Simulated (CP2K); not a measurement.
**H2O3 (trioxidane): levels of theory compared**

Aim: a comparison of 5 runs (AM1, DFTB2-UFF, PM3, PM6, GFN1-xTB) of H2O3 (trioxidane). 

The calculation is run with CP2K 2026.2.

3 further runs of the same task are left out: 3 that didn't finish.

## (1) The structure to begin with

The species is H2O3 (5 atoms), meant as a singlet with charge 0. As SMILES, `OOO`. The O3–H5 distance was set to 1.743 Å, away from the relaxed value. At this shape a bond of the SMILES string is far longer than usual.

Bond lengths: O1–O2 1.403 Å, O2–O3 1.403 Å, O1–H4 0.968 Å. Angles: O1–O2–O3 108.0°, O2–O1–H4 102.8°.

## (2) A single-point energy at AM1 (run 1)

The input, job.inp:

```
&GLOBAL
  PROJECT job
  RUN_TYPE ENERGY
  PRINT_LEVEL MEDIUM
&END
&FORCE_EVAL
  METHOD QUICKSTEP
  &DFT
    &QS
      METHOD AM1
      EPS_DEFAULT 1.0E-10
      &SE
        &COULOMB
          CUTOFF [angstrom] 50
          RC_RANGE [angstrom] 0
        &END
        &EXCHANGE
          CUTOFF [angstrom] 50
          RC_RANGE [angstrom] 0
        &END
      &END
    &END
    &POISSON
      PERIODIC NONE
      POISSON_SOLVER ANALYTIC
    &END
    &SCF
      SCF_GUESS ATOMIC
      EPS_SCF 1.0E-07
      MAX_SCF 40
      &OT
        MINIMIZER DIIS
        PRECONDITIONER FULL_SINGLE_INVERSE
      &END
      &OUTER_SCF
        EPS_SCF 1.0E-07
        MAX_SCF 10
      &END
    &END
    # extra output
    &PRINT
      &MOMENTS
        PERIODIC F
        REFERENCE COM
        MAX_MOMENT 1
      &END
      &MO_CUBES
        NLUMO 5
        NHOMO -1
        WRITE_CUBE F
      &END
      &HIRSHFELD OFF
      &END
    &END
  &END
  &SUBSYS
    # box in angstrom
    &CELL
      ABC 18.6 18.2 17.5
      PERIODIC NONE
    &END
    &COORD
      SCALED T
      O    0.44842839   0.44061989   0.48921971
      O    0.49330312   0.47668527   0.54158371
      O    0.56355796   0.47540670   0.51248886
      H    0.43003645   0.48062923   0.45841629
      H    0.56996355   0.55938011   0.46506371
    &END
  &END
&END
```

Command:

```
$ OMP_NUM_THREADS=1 cp2k.psmp job.inp > job.out
```

What it wrote:

```text
CP2K| version string:                                       CP2K version 2026.2
[...]
 GLOBAL| Method name                                                        CP2K
[...]
 GLOBAL| Run type                                                         ENERGY
[...]
                             - Atoms:                                          5
[...]
                             - Spherical basis functions:                     14
[...]
 Number of electrons:                                                         20
[...]
     1 OT DIIS     0.80E-01    0.0     0.43453911       -32.8538885117 -3.29E+01
[...]
    15 OT DIIS     0.80E-01    0.0     0.00000009       -35.9960240191 -2.52E-12
  *** SCF run converged in    15 steps ***
  Core-core repulsion energy [eV]:                           1088.53480185811691
  Core Hamiltonian energy [eV]:                             -1623.79905014327505
  Two-electron integral energy [eV]:                         -888.47475721536557
  Electronic energy [eV]:                                   -2068.03642875095784
  Total energy [eV]:                                         -979.50162689284093
  Atomic reference energy [eV]:                               983.35829419944127
  Heat of formation [kcal/mol]:                                88.93686794202861
[...]
 SE_DIPOLE| Moment [Debye]          0.01983204      -3.45444374       2.19345251
 SE_DIPOLE| Derivative [a.u.]       0.00000000       0.00000000       0.00000000
 *** WARNING in qs_scf_post_se.F:140 :: Printing of MO cube files not ***
 *** implemented for Semi-Empirical method.                           ***
 ENERGY| Total FORCE_EVAL ( QS ) energy [hartree]            -35.996024019073928
[...]
```

It took 0.63 s on 1 thread of Arm Neoverse V1, shared host.

## (3) A single-point energy at DFTB2-UFF (run 2)

The input, molecule.xyz:

```xyz
5

O     -1.021274    -1.379236     0.222740
O     -0.186604    -0.722846     1.139110
O      1.120136    -0.746116     0.629950
H     -1.363364    -0.651066    -0.316320
H      1.239280     0.782200    -0.199990
```

The input, job.inp:

```
&GLOBAL
   PROJECT_NAME job
   RUN_TYPE ENERGY
   PRINT_LEVEL MEDIUM
&END GLOBAL
&FORCE_EVAL
   METHOD QS
   &DFT
      # Quickstep
      &QS
         METHOD DFTB
         EPS_DEFAULT 1.0E-10
         &DFTB
            SELF_CONSISTENT T
            DISPERSION T
            &PARAMETER
               PARAM_FILE_PATH DFTB/scc
               PARAM_FILE_NAME scc_parameter
               UFF_FORCE_FIELD uff_table
            &END PARAMETER
         &END DFTB
      &END QS
      # isolated system
      &POISSON
         PERIODIC NONE
         POISSON_SOLVER ANALYTIC
      &END POISSON
      &SCF
         SCF_GUESS ATOMIC
         EPS_SCF 1.0E-07
         MAX_SCF 40
         &OT
            MINIMIZER CG
            PRECONDITIONER FULL_SINGLE_INVERSE
         &END OT
         &OUTER_SCF
            EPS_SCF 1.0E-07
            MAX_SCF 10
         &END OUTER_SCF
      &END SCF
      # extra output
      &PRINT
         &MOMENTS
            PERIODIC F
            REFERENCE COM
            MAX_MOMENT 1
         &END MOMENTS
         &MO_CUBES
            NLUMO 3
            NHOMO -1
            WRITE_CUBE F
         &END MO_CUBES
         &HIRSHFELD OFF
         &END HIRSHFELD
      &END PRINT
   &END DFT
   &SUBSYS
      &CELL
         ABC 10.6 10.2 9.5
         PERIODIC NONE
      &END CELL
      &TOPOLOGY
         COORD_FILE_NAME molecule.xyz
         COORD_FILE_FORMAT XYZ
         &CENTER_COORDINATES
         &END CENTER_COORDINATES
      &END TOPOLOGY
   &END SUBSYS
&END FORCE_EVAL
```

Command:

```
$ OMP_NUM_THREADS=1 cp2k.psmp -i job.inp -o job.out
```

What it wrote:

```text
CP2K| version string:                                       CP2K version 2026.2
[...]
 GLOBAL| Method name                                                        CP2K
[...]
 GLOBAL| Run type                                                         ENERGY
[...]
                             - Atoms:                                          5
[...]
                             - Spherical basis functions:                     14
[...]
 Number of electrons:                                                         20
[...]
     1 OT CG       0.80E-01    0.0     0.41292545        -8.6540536901 -8.65E+00
[...]
    28 OT CG       0.99E-01    0.0     0.00000006       -10.4210669156 -9.24E-14
  *** SCF run converged in    28 steps ***
[...]
 TB_DIPOLE| Moment [Debye]         -1.35763261       1.23331109      -0.84609309
 TB_DIPOLE| Derivative [a.u.]       0.00000000       0.00000000       0.00000000
 *** WARNING in qs_scf_post_tb.F:608 :: Printing of MO cube files not ***
 *** implemented for TB methods.                                      ***
 ENERGY| Total FORCE_EVAL ( QS ) energy [hartree]            -10.421066915638651
[...]
```

It took 0.52 s on 1 thread of Arm Neoverse V1, shared host.

Run 3 isn't shown in full; the table further down has it.

## (4) A single-point energy at PM6 (run 4)

The input, job.inp:

```
&FORCE_EVAL
 METHOD QUICKSTEP
 &DFT
  &QS
   METHOD PM6
   EPS_DEFAULT 1.0E-10
   &SE
    &COULOMB
     CUTOFF [angstrom] 50
     RC_RANGE [angstrom] 0
    &END COULOMB
    &EXCHANGE
     CUTOFF [angstrom] 50
     RC_RANGE [angstrom] 0
    &END EXCHANGE
   &END SE
  &END QS
  &POISSON
   PERIODIC NONE
   POISSON_SOLVER ANALYTIC
  &END POISSON
  &SCF
   SCF_GUESS ATOMIC
   EPS_SCF 1.0E-07
   MAX_SCF 150
   &DIAGONALIZATION
    ALGORITHM STANDARD
   &END DIAGONALIZATION
   &MIXING
    METHOD DIRECT_P_MIXING
    ALPHA 0.4
   &END MIXING
  &END SCF
  &PRINT
   &MOMENTS
    PERIODIC F
    REFERENCE COM
    MAX_MOMENT 1
   &END MOMENTS
   &MO ON
    ENERGIES T
    OCCUPATION_NUMBERS T
    NDIGITS 6
    &EACH
     QS_SCF 0
    &END EACH
    ADD_LAST NUMERIC
   &END MO
   &HIRSHFELD OFF
   &END HIRSHFELD
  &END PRINT
 &END DFT
 &SUBSYS
  &CELL
   ABC 14.6 14.2 13.5
   PERIODIC NONE
  &END CELL
  &COORD
   UNIT bohr
   O     -1.9299282    -2.6063783     0.4209176
   O     -0.3526305    -1.3659810     2.1526059
   O      2.1167503    -1.4099549     1.1904330
   H     -2.5763846    -1.2303364    -0.5977582
   H      2.3418998     1.4781438    -0.3779263
  &END COORD
  &TOPOLOGY
   &CENTER_COORDINATES
   &END CENTER_COORDINATES
  &END TOPOLOGY
 &END SUBSYS
&END FORCE_EVAL

&GLOBAL
 PROJECT job
 RUN_TYPE ENERGY
 PRINT_LEVEL MEDIUM
&END GLOBAL
```

Command:

```
$ OMP_NUM_THREADS=1 cp2k.psmp -i job.inp > job.out 2>&1
```

What it wrote:

```text
CP2K| version string:                                       CP2K version 2026.2
[...]
 GLOBAL| Method name                                                        CP2K
[...]
 GLOBAL| Run type                                                         ENERGY
[...]
                             - Atoms:                                          5
[...]
                             - Spherical basis functions:                     14
[...]
 Number of electrons:                                                         20
[...]
     1 P_Mix/Diag. 0.40E+00    0.0     0.89848943       -29.7187316432 -2.97E+01
[...]
    23 DIIS/Diag.  0.38E-07    0.0     0.00000009       -32.8131576945 -2.84E-14
  *** SCF run converged in    23 steps ***
  Core-core repulsion energy [eV]:                            998.62802581206540
  Core Hamiltonian energy [eV]:                             -1493.41266016909435
  Two-electron integral energy [eV]:                         -796.21359042800691
  Electronic energy [eV]:                                   -1891.51945538309769
  Total energy [eV]:                                         -892.89142957103229
  Atomic reference energy [eV]:                               896.14245019944133
  Heat of formation [kcal/mol]:                                74.97032264380249
[...]
 SE_DIPOLE| Moment [Debye]          0.08049545      -3.90118155       1.95983423
 SE_DIPOLE| Derivative [a.u.]       0.00000000       0.00000000       0.00000000
 ENERGY| Total FORCE_EVAL ( QS ) energy [hartree]            -32.813157694510252
[...]
```

It took 0.28 s on 1 thread of Arm Neoverse V1, shared host.

## (5) The energy at GFN1-xTB (run 5)

molecule.xyz is that of step 3.

The input, run.inp:

```
&force_eval
   method QS
   &dft
      &qs
         method XTB
         eps_default 1.0E-10
         &xtb
            gfn_type 1
            check_atomic_charges F
         &end xtb
      &end qs
      &poisson
         periodic NONE
         poisson_solver ANALYTIC
      &end poisson
      ! SCF settings
      &scf
         scf_guess ATOMIC
         eps_scf 1.0E-06
         max_scf 80
         added_mos 8
         &diagonalization
            algorithm STANDARD
         &end diagonalization
         &mixing
            method BROYDEN_MIXING
            alpha 0.3
            nbuffer 8
         &end mixing
         &smear ON
            method FERMI_DIRAC
            electronic_temperature [K] 300
         &end smear
      &end scf
      ! extra output
      &print
         &moments
            periodic F
            reference COM
            max_moment 1
         &end moments
         &mo ON
            energies T
            occupation_numbers T
            ndigits 6
            &each
               qs_scf 0
            &end each
            add_last NUMERIC
         &end mo
         &hirshfeld OFF
         &end hirshfeld
      &end print
   &end dft
   &subsys
      &cell
         abc 12.6 12.2 11.5
         periodic NONE
      &end cell
      &topology
         coord_file_name molecule.xyz
         coord_file_format XYZ
         &center_coordinates
         &end center_coordinates
      &end topology
   &end subsys
&end force_eval
&global
   project run
   run_type ENERGY
   print_level MEDIUM
&end global
```

Command:

```
$ OMP_NUM_THREADS=1 cp2k.psmp run.inp > run.out
```

What it wrote:

```text
CP2K| version string:                                       CP2K version 2026.2
[...]
 GLOBAL| Method name                                                        CP2K
[...]
 GLOBAL| Run type                                                         ENERGY
[...]
 *** WARNING in qs_environment.F:2210 :: More added MOs requested than     ***
 *** available. The full set of unoccupied MOs will be used. Use           ***
 *** 'ADDED_MOS -1' to always use all available MOs and to get rid of this ***
[...]
                             - Atoms:                                          5
[...]
                             - Spherical basis functions:                     16
[...]
 Number of electrons:                                                         20
[...]
     1 NoMix/Diag. 0.30E+00    0.0     1.77562873       -14.6787914969 -1.47E+01
[...]
    24 Broy./Diag. 0.30E+00    0.0     0.00000089       -14.8255091261 -2.11E-07
  *** SCF run converged in    24 steps ***
[...]
  Fermi energy:                                                -0.41691281982311
[...]
 TB_DIPOLE| Moment [Debye]         -0.65898268       3.16433144      -2.09971325
 TB_DIPOLE| Derivative [a.u.]       0.00000000       0.00000000       0.00000000
[...]
 ENERGY| Total FORCE_EVAL ( QS ) energy [hartree]            -14.825509126132102
[...]
```

Wall time 0.34 s (1 thread of Arm Neoverse V1, shared host).

## (6) The series

| run | level | cell | vacuum round the molecule | energy (Eh) | dipole moment (D) | heat of formation (kcal/mol) | wall time |
| --- | --- | --- | --- | --- | --- | --- | --- |
| 1 | AM1 | (18.6, 18.2, 17.5) | 8 | -35.996024 | 4.09 | 88.9 | 0.63 s |
| 2 | DFTB2-UFF | (10.6, 10.2, 9.5) | 4 | -10.421067 | 2.02 | – | 0.52 s |
| 3 | PM3 | (12.6, 12.2, 11.5) | 5 | -33.204635 | 3.16 | 66.8 | 0.62 s |
| 4 | PM6 | (14.6, 14.2, 13.5) | 6 | -32.813158 | 4.37 | 75.0 | 0.28 s |
| 5 | GFN1-xTB | (12.6, 12.2, 11.5) | 5 | -14.825509 | 3.85 | – | 0.34 s |

## (7) Results

| quantity | value |
| --- | --- |
| run 5: total energy | -14.82551 Eh |
| run 5: dipole moment (from atomic charges alone) | 3.85 D |
| run 5: HOMO energy | -13.38 eV |
| run 5: LUMO energy | -10.45 eV |
| run 5: HOMO–LUMO gap | 2.93 eV |
| run 5: dispersion energy | -1.78 kJ/mol |

In words: The dipole moment (its size) runs from 2.02 D (DFTB2-UFF) to 4.37 D (PM6). Some of these are taken from atomic charges alone. In runs 1, 2, 3, 4, 5 a closed-shell determinant meets a far-stretched bond, which it describes badly. Force-field and semi-empirical energies have zeros of their own, so their totals don't compare. All runs together took 2.4 s, the longest 0.63 s.
